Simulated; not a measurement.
A geometry optimisation was started from the structure below. CH4, start shape: square pyramidal with the centre at the apex.

```xyz
5

C      0.0000     0.0000     0.3778
H      1.0128     0.0000    -0.0945
H      0.0000     1.0128    -0.0945
H     -1.0128     0.0000    -0.0945
H      0.0000    -1.0128    -0.0945
```
Charge 0, spin multiplicity 1.

Task: What does the optimisation end at, by frozen-core CCSD(T)/def2-TZVP, restricted?

Result: After 8 energy evaluations the energy has fallen by 22.65 kJ/mol and the intended bonds are there, in a shape that is four-coordinate with largest angles of 111° and 111°. The end point (C4v): saddle of order 3, 998i, 655i, 654i cm⁻¹. The lowest imaginary mode moves mainly H2, H3, H4, H5. The symmetry of the start probably held the run here.
Followed downhill from there, the structure relaxes by a further 483.1 kJ/mol and now the bonds are those of the previous point, in a shape that is tetrahedral (now against before: C–H 1.09 against 1.14 Å; sorted bond angles differing by up to 38°). The end point (Td): minimum.

Final distances C1–H2 1.091 Å, C1–H3 1.091 Å, C1–H4 1.091 Å, C1–H5 1.091 Å; angles at C1 109, 109, 109, 109, 109, 109°.

Bonds are judged by distance (1.2 times the sum of covalent radii, 1.32 for bridging hydrogen, 1.5 where pieces are held stiffly; atoms across a flat four-ring of two O, N, S or halogen bridges, and doubly bridged s-block atoms, are not joined).
